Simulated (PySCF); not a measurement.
Compound: nitroaniline, C6H6N2O2.
SMILES with atom numbers: `[NH2:1][c:2]1[cH:3][cH:4][c:5]([N+:6](=[O:7])[O-:8])[cH:9][cH:10]1` (hydrogens: H11, H12 on N1; H13 on C3; H14 on C4; H15 on C9; H16 on C10)
Bond orders are those of one Lewis drawing.

Method: PBE0-D3(BJ)/def2-SVP geometry optimisation, gas phase (PySCF); density fitting, grid level 1; the optimiser is geomeTRIC in internal coordinates, started from a GFN2-xTB structure with every atom displaced at random (about 0.01 Å).

Step 0: E = -13366.7504 eV
```
atom  x, y, z in Å  |  force x, y, z in eV/Å
N1     -2.7550    0.0282   -0.0301   -1.787   2.323   0.148
C2     -1.4233    0.0247   -0.0378    0.758  -0.239   0.128
C3     -0.7464   -1.1880   -0.1746    2.402   0.393   0.114
C4      0.6787   -1.2145   -0.1255   -3.226   0.292  -0.141
C5      1.3569   -0.0380    0.0404   -0.128   1.082   0.325
N6      2.7793   -0.0569    0.0924    1.807  -0.492  -0.031
O7      3.3809    0.9856    0.2839   -0.421   0.021  -0.029
O8      3.3515   -1.1309   -0.0619   -0.545   0.434   0.066
C9      0.6855    1.1910    0.1987   -0.341  -1.288  -0.427
C10    -0.6869    1.2117    0.1454    0.078   0.364   0.024
H11    -3.2654    0.9318   -0.0620    0.593  -1.093   0.058
H12    -3.2811   -0.7717   -0.2797   -0.424  -0.851  -0.250
H13    -1.3145   -2.0886   -0.3094   -0.227  -0.668  -0.073
H14     1.1713   -2.1400   -0.2155    0.919  -1.190  -0.146
H15     1.2581    2.0779    0.3090    0.605   0.912   0.195
H16    -1.2117    2.1650    0.2389   -0.063   0.000   0.037
```

Step 1: E = -13366.8666 eV
```
atom  x, y, z in Å  |  force x, y, z in eV/Å
N1     -2.8193    0.0626    0.0458    0.407   0.260  -0.081
C2     -1.4479    0.0160    0.0325    0.355  -0.446   0.121
C3     -0.7437   -1.1955   -0.1173   -0.024  -0.076  -0.018
C4      0.6425   -1.2205   -0.1193    0.093  -0.151   0.015
C5      1.3515   -0.0306    0.0535   -0.112  -0.238   0.023
N6      2.8089   -0.0489    0.0541   -0.360   0.064   0.008
O7      3.3753    1.0101    0.2157    0.186   0.033   0.010
O8      3.3540   -1.1180   -0.1080    0.164  -0.087  -0.013
C9      0.6775    1.1746    0.2261    0.154   0.339  -0.080
C10    -0.7043    1.2027    0.2013   -0.053  -0.050   0.008
H11    -3.1055    0.9320   -0.3740   -0.816   0.122   0.021
H12    -3.3289   -0.7584   -0.2586    0.086   0.101  -0.104
H13    -1.3064   -2.1249   -0.2618    0.081   0.073   0.028
H14     1.1922   -2.1581   -0.2620   -0.070   0.199   0.045
H15     1.2613    2.0911    0.3612   -0.081  -0.146  -0.015
H16    -1.2291    2.1534    0.3232   -0.008   0.002   0.031
```

Step 2: E = -13366.8314 eV
```
atom  x, y, z in Å  |  force x, y, z in eV/Å
N1     -2.8052    0.0943    0.0080   -0.250  -1.310  -0.152
C2     -1.4290    0.0445    0.0064   -0.420   0.941  -0.093
C3     -0.7357   -1.1743   -0.1353   -0.170  -0.068  -0.057
C4      0.6486   -1.2101   -0.1212   -0.040  -0.016   0.027
C5      1.3616   -0.0255    0.0555    0.090  -0.022   0.044
N6      2.8182   -0.0703    0.0698   -0.028  -0.026  -0.005
O7      3.4251    0.9672    0.2323   -0.131   0.098   0.019
O8      3.3409   -1.1533   -0.0846    0.083  -0.137  -0.018
C9      0.7030    1.1919    0.2177    0.055   0.070  -0.083
C10    -0.6794    1.2264    0.1815    0.057   0.065   0.034
H11    -3.4216    0.8452   -0.2793    0.829   0.547   0.117
H12    -3.2330   -0.7829   -0.2573   -0.065  -0.148   0.116
H13    -1.3022   -2.0985   -0.2824    0.029   0.011   0.017
H14     1.1939   -2.1471   -0.2536   -0.023   0.082   0.029
H15     1.2933    2.0999    0.3562   -0.014  -0.052  -0.003
H16    -1.2004    2.1800    0.2986   -0.001  -0.036   0.007
```

Step 3: E = -13366.9398 eV
```
atom  x, y, z in Å  |  force x, y, z in eV/Å
N1     -2.7985    0.0531    0.0073   -0.033  -0.073  -0.101
C2     -1.4266    0.0421   -0.0072   -0.477  -0.031   0.026
C3     -0.7432   -1.1807   -0.1563    0.220   0.056   0.033
C4      0.6404   -1.2138   -0.1241    0.017  -0.107  -0.029
C5      1.3565   -0.0308    0.0500    0.009  -0.093  -0.017
N6      2.8122   -0.0676    0.0780   -0.215   0.078   0.010
O7      3.3823    0.9904    0.2420    0.211  -0.012   0.000
O8      3.3594   -1.1414   -0.0619   -0.003   0.028   0.002
C9      0.7002    1.1904    0.1969   -0.005   0.031   0.023
C10    -0.6826    1.2270    0.1749   -0.033  -0.044  -0.066
H11    -3.3035    0.8970   -0.2290    0.167   0.075   0.102
H12    -3.2842   -0.7964   -0.2549    0.128   0.075   0.011
H13    -1.3098   -2.1047   -0.2998    0.017   0.027   0.009
H14     1.1876   -2.1501   -0.2415    0.016   0.023   0.008
H15     1.2934    2.0956    0.3338   -0.017  -0.029  -0.003
H16    -1.2057    2.1773    0.3043   -0.002  -0.006  -0.010
```

Task: Estimate the geometry and energy of step 4. (The exact step hangs on the optimiser's Hessian estimate; all steps are aligned on step 3, rigid shifts and turns removed.)

Result: E = -13366.9162 eV, largest force 0.649 eV/Å
```
atom  x, y, z in Å  |  force x, y, z in eV/Å
N1     -2.8126    0.0570    0.0068    0.239  -0.028  -0.048
C2     -1.4473    0.0109   -0.0099    0.275   0.023   0.070
C3     -0.7203   -1.1899   -0.1563   -0.313  -0.288  -0.003
C4      0.6630   -1.2217   -0.1218   -0.157   0.208   0.002
C5      1.3532   -0.0240    0.0509    0.191   0.270   0.036
N6      2.8087   -0.0503    0.0810    0.391  -0.242  -0.044
O7      3.4424    0.9734    0.2366   -0.593   0.260   0.033
O8      3.3285   -1.1373   -0.0585    0.081  -0.309  -0.032
C9      0.6743    1.1859    0.1907    0.027  -0.045   0.032
C10    -0.7094    1.1991    0.1669    0.088   0.119  -0.028
H11    -3.2191    0.9632   -0.1753   -0.236  -0.078   0.030
H12    -3.3460   -0.7497   -0.2867    0.039   0.055  -0.043
H13    -1.2693   -2.1239   -0.2957   -0.021  -0.041  -0.004
H14     1.2241   -2.1502   -0.2316   -0.042   0.028  -0.001
H15     1.2511    2.1010    0.3249    0.025   0.023   0.001
H16    -1.2435    2.1438    0.2903    0.005   0.044   0.000
```

The energy changes by +0.0236 eV. The first-order estimate −F·Δx gives -0.0553 eV and the mean of the old and new forces, exact on a quadratic surface, +0.0226 eV. The step makes an angle of 67° with the force vector and moves no atom by more than 0.120 Å. The energy falls at the start of this step and ends higher, so the step passed the lowest point of its straight line.

The cost below is that of the whole optimisation. Time: 4.1 min; peak memory 0.69 GiB. Hardware: one thread of an Arm Neoverse V1 (shared host).
